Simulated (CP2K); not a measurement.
# CF4 (tetrafluoromethane): PM6

What is the vertical ionisation energy of CF4 (tetrafluoromethane) at PM6? The job is set up through an ASE script.

Program for the calculation: CP2K 2026.2.

2 further runs of the same task are left out: 1 that didn't finish, 1 set aside as unsound or not needed.

## Step 1: The structure to begin with

CF4 has 5 atoms, charge 0, and is taken as a singlet. SMILES: `FC(F)(F)F`. Geometry: relaxed at PBE0-D4/def2-TZVP.

Bond lengths: F1–C2 1.318 Å, C2–F3 1.318 Å, C2–F4 1.318 Å, C2–F5 1.318 Å. Angles: F1–C2–F3 109.5°, F1–C2–F4 109.5°, F1–C2–F5 109.5°, F3–C2–F4 109.5°, F3–C2–F5 109.5°, F4–C2–F5 109.5°.

## Step 2: Energy and gradient at PM6

The input, job.py:

```python
import numpy as np
from ase import Atoms
from ase.calculators.cp2k import CP2K

atoms = Atoms(['F', 'C', 'F', 'F', 'F'],
              positions=[(-0.850100, 0.025300, 0.989500),
                         (0.010000, -0.014700, -0.008300),
                         (1.157500, -0.501300, 0.420100),
                         (-0.464000, -0.786000, -0.966200),
                         (0.196600, 1.203000, -0.476700)])
atoms.set_cell([18.0, 18.0, 18.0])
atoms.center()
cp2k_input = """
&FORCE_EVAL
   METHOD Quickstep
   &DFT
      &QS
         METHOD PM6
         EPS_DEFAULT 1.0E-10
         &SE
            &COULOMB
               CUTOFF [angstrom] 50
               RC_RANGE [angstrom] 0
            &END COULOMB
            &EXCHANGE
               CUTOFF [angstrom] 50
               RC_RANGE [angstrom] 0
            &END EXCHANGE
         &END SE
      &END QS
      &POISSON
         PERIODIC NONE
         POISSON_SOLVER ANALYTIC
      &END POISSON
      &SCF
         SCF_GUESS ATOMIC
         EPS_SCF 1.0E-07
         MAX_SCF 80
         ADDED_MOS 2
         &DIAGONALIZATION
            ALGORITHM STANDARD
         &END DIAGONALIZATION
         &MIXING
            METHOD DIRECT_P_MIXING
            ALPHA 0.4
         &END MIXING
      &END SCF
      &PRINT
         &MOMENTS
            PERIODIC F
            REFERENCE COM
            MAX_MOMENT 1
         &END MOMENTS
         &MO ON
            ENERGIES T
            OCCUPATION_NUMBERS T
            NDIGITS 6
            &EACH
               QS_SCF 0
            &END EACH
            ADD_LAST NUMERIC
         &END MO
         &HIRSHFELD OFF
         &END HIRSHFELD
      &END PRINT
   &END DFT
   &SUBSYS
   &END SUBSYS
&END FORCE_EVAL
"""
calculator = CP2K(command="cp2k.psmp -s", label="molecule", inp=cp2k_input, basis_set=None, basis_set_file=None, potential_file=None, pseudo_potential=None, xc=None, cutoff=None, max_scf=None, charge=None, uks=False,
            force_eval_method=None, print_level="LOW", poisson_solver=None, stress_tensor=False)
atoms.calc = calculator
print("E / eV:", round(atoms.get_potential_energy(), 6))
forces = atoms.get_forces()
print(np.array2string(forces, precision=5, suppress_small=True))
print("largest force / (eV/A): %.4f" % np.linalg.norm(forces, axis=1).max())
```

Run with:

```
$ OMP_NUM_THREADS=1 python job.py
```

Log:

```text
E / eV: -2008.012104
[[-0.11179  0.00567  0.1296 ]
 [ 0.00023 -0.00204 -0.00188]
 [ 0.14807 -0.06251  0.05512]
 [-0.06058 -0.0986  -0.12259]
 [ 0.02407  0.15748 -0.06025]]
largest force / (eV/A): 0.1712
```

molecule.out:

```text
CP2K| version string:                                       CP2K version 2026.2
 CP2K| Input file name                                              molecule.inp

 GLOBAL| Basis set file name                                           BASIS_SET
 GLOBAL| Potential file name                                           POTENTIAL
 GLOBAL| Coordinate file name                                      __STD_INPUT__
 GLOBAL| Method name                                                        CP2K
 GLOBAL| Project name                                                   molecule
 GLOBAL| Run type                                                   ENERGY_FORCE
 GLOBAL| FFT library                                                       FFTW3
 GLOBAL| Diagonalization library                                       ScaLAPACK
 GLOBAL| Global print level                                                  LOW
 GLOBAL| Total number of message passing processes                             1
 GLOBAL| Number of threads for this process                                    1
 GLOBAL| CPU model name                                                  UNKNOWN

 GENERATE|  Preliminary Number of Bonds generated:                             0
 GENERATE|  Achieved consistency in connectivity generation.

 *** WARNING in qs_kind_types.F:2264 :: Information provided in the input ***
[... 2 lines left out ...]
 *** WARNING in qs_kind_types.F:2264 :: Information provided in the input ***
[... 55 lines left out ...]
  Step     Update method      Time    Convergence         Total energy    Change
[... 19 lines left out ...]
  *** SCF run converged in    17 steps ***
[... 6 lines left out ...]
  Total energy [eV]:                                        -2008.01210447107132
[... 2 lines left out ...]
  Heat of formation [kcal/mol]:                              -218.91623836476498
[... 13 lines left out ...]
 SE_DIPOLE| Dipole type                                             non-periodic
 SE_DIPOLE| Moment [a.u.]           0.00000283      -0.00013912      -0.00008009
 SE_DIPOLE| Moment [Debye]          0.00000719      -0.00035361      -0.00020358
 SE_DIPOLE| Derivative [a.u.]       0.00000000       0.00000000       0.00000000
[... 27 lines left out ...]
 -------------------------------------------------------------------------------
```

It took 0.82 s on 1 thread of Arm Neoverse V1, shared host.

## Step 3: The doublet cation, same level

The input, run.py:

```python
import numpy as np
from ase import Atoms
from ase.calculators.cp2k import CP2K

atoms = Atoms(['F', 'C', 'F', 'F', 'F'],
              positions=[(-0.850100, 0.025300, 0.989500),
                         (0.010000, -0.014700, -0.008300),
                         (1.157500, -0.501300, 0.420100),
                         (-0.464000, -0.786000, -0.966200),
                         (0.196600, 1.203000, -0.476700)])
atoms.set_cell([18.0, 18.0, 18.0])
atoms.center()
template = """
&FORCE_EVAL
    METHOD QS
    &DFT
        CHARGE 1
        MULTIPLICITY 2
        UNRESTRICTED_KOHN_SHAM T
        &QS
            METHOD PM6
            EPS_DEFAULT 1.0E-10
            &SE
                &COULOMB
                    CUTOFF [angstrom] 50
                    RC_RANGE [angstrom] 0
                &END COULOMB
                &EXCHANGE
                    CUTOFF [angstrom] 50
                    RC_RANGE [angstrom] 0
                &END EXCHANGE
            &END SE
        &END QS
        &POISSON
            PERIODIC NONE
            POISSON_SOLVER ANALYTIC
        &END POISSON
        &SCF
            SCF_GUESS ATOMIC
            EPS_SCF 1.0E-07
            MAX_SCF 30
            &OT
                MINIMIZER DIIS
                PRECONDITIONER FULL_SINGLE_INVERSE
            &END OT
            &OUTER_SCF
                EPS_SCF 1.0E-07
                MAX_SCF 8
            &END OUTER_SCF
        &END SCF
        &PRINT
            &MOMENTS
                PERIODIC F
                REFERENCE COM
                MAX_MOMENT 1
            &END MOMENTS
            &MO_CUBES
                NLUMO 3
                NHOMO -1
                WRITE_CUBE F
            &END MO_CUBES
            &HIRSHFELD OFF
            &END HIRSHFELD
        &END PRINT
    &END DFT
    &SUBSYS
    &END SUBSYS
&END FORCE_EVAL
"""
calculator = CP2K(command="cp2k.psmp -s", label="molecule", inp=template, basis_set=None, basis_set_file=None, potential_file=None, pseudo_potential=None, xc=None, cutoff=None, max_scf=None, charge=None, uks=False,
            force_eval_method=None, print_level="LOW", poisson_solver=None, stress_tensor=False)
atoms.calc = calculator
e = atoms.get_potential_energy()
f = atoms.get_forces()
print(f"energy = {e:.6f} eV")
print("forces (eV/angstrom):")
for s, v in zip(atoms.get_chemical_symbols(), f):
    print(f"{s:2s} {v[0]:10.5f} {v[1]:10.5f} {v[2]:10.5f}")
```

Run with:

```
$ OMP_NUM_THREADS=1 python run.py
```

Log:

```text
energy = -1992.364890 eV
forces (eV/angstrom):
F    -0.11757    0.42687    0.93809
C    -0.00421    0.00714    0.00700
F     0.39896   -0.85977    0.43377
F     0.25231   -0.35740   -0.94806
F    -0.52949    0.78316   -0.43080
```

molecule.out:

```text
CP2K| version string:                                       CP2K version 2026.2
 CP2K| Input file name                                              molecule.inp

 GLOBAL| Basis set file name                                           BASIS_SET
 GLOBAL| Potential file name                                           POTENTIAL
 GLOBAL| Coordinate file name                                      __STD_INPUT__
 GLOBAL| Method name                                                        CP2K
 GLOBAL| Project name                                                   molecule
 GLOBAL| Run type                                                   ENERGY_FORCE
 GLOBAL| FFT library                                                       FFTW3
 GLOBAL| Diagonalization library                                       ScaLAPACK
 GLOBAL| Global print level                                                  LOW
 GLOBAL| Total number of message passing processes                             1
 GLOBAL| Number of threads for this process                                    1
 GLOBAL| CPU model name                                                  UNKNOWN

 GENERATE|  Preliminary Number of Bonds generated:                             0
 GENERATE|  Achieved consistency in connectivity generation.

 *** WARNING in qs_kind_types.F:2264 :: Information provided in the input ***
[... 98 lines left out ...]
  Heat of formation [kcal/mol]:                               170.90418045885320
[... 33 lines left out ...]
  Heat of formation [kcal/mol]:                               145.67064640554275
[... 33 lines left out ...]
  Heat of formation [kcal/mol]:                               145.77717956194670
[... 33 lines left out ...]
  Heat of formation [kcal/mol]:                               145.37142950872578
[... 33 lines left out ...]
  Heat of formation [kcal/mol]:                               144.31792346585885
[... 33 lines left out ...]
  Heat of formation [kcal/mol]:                               141.92351744046510
[... 33 lines left out ...]
  Heat of formation [kcal/mol]:                               141.91713992367536
[... 30 lines left out ...]
  Total energy [eV]:                                        -1992.36488952960190
[... 7 lines left out ...]
 SE_DIPOLE| Dipole type                                             non-periodic
[... 4 lines left out ...]
 *** WARNING in qs_scf_post_se.F:140 :: Printing of MO cube files not ***
[... 28 lines left out ...]
 -------------------------------------------------------------------------------
```

Wall time 3.9 s (1 thread of Arm Neoverse V1, shared host).

## Step 4: Summary of results

At PM6:

```
                                          quantity            value
                         singlet CF4: total energy     -73.79309 Eh
                        singlet CF4: dipole moment           0.00 D
                          singlet CF4: HOMO energy        -16.04 eV
                          singlet CF4: LUMO energy          0.47 eV
                        singlet CF4: HOMO–LUMO gap         16.51 eV
                    singlet CF4: heat of formation  -218.9 kcal/mol
                      doublet cation: total energy     -73.21807 Eh
                 doublet cation: heat of formation   141.9 kcal/mol
vertical ionisation energy (to the doublet cation)        15.647 eV
```

What this shows: The vertical ionisation energy comes to 15.65 eV (361 kcal/mol).
